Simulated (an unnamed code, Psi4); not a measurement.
Species: C2H5Cl, net charge 0, singlet state. SMILES: CCCl
Geometry: optimised at B3LYP-D3(BJ)/def2-TZVP (unnamed code).

Wanted: vertical triplet-singlet gap, E(triplet) - E(singlet), in eV. Terms: spin-orbit terms left out; non-relativistic; dispersion terms only where a functional's name holds one; 6-31G* and kin with 6d, 5d where marked; open shells spin-unrestricted; each state is the SCF solution reached for its charge and spin. First-principles rows: single points at B3LYP-D3(BJ) geometries (unnamed code). Levels can end on unlike triplets.

| species | coefficient | E at wB97X-D/6-31G* (Psi4), Eh | E at wB97X-V/def2-TZVPD (unnamed code), Eh |
|---|---|---|---|
| charge 0, triplet | +1 | -539.12618 | -539.12949 |
| charge 0, singlet | -1 | -539.38308 | -539.37800 |

 1 Eh = 27.2114 eV.

Problem. Work the quantity out at each level.

Solution. 
- wB97X-D/6-31G*: the sum of coefficient times E is 0.25690 Eh, or 6.991 eV. Result: 6.99 eV.
- wB97X-V/def2-TZVPD: the sum of coefficient times E is 0.24851 Eh, or 6.762 eV. Result: 6.76 eV.
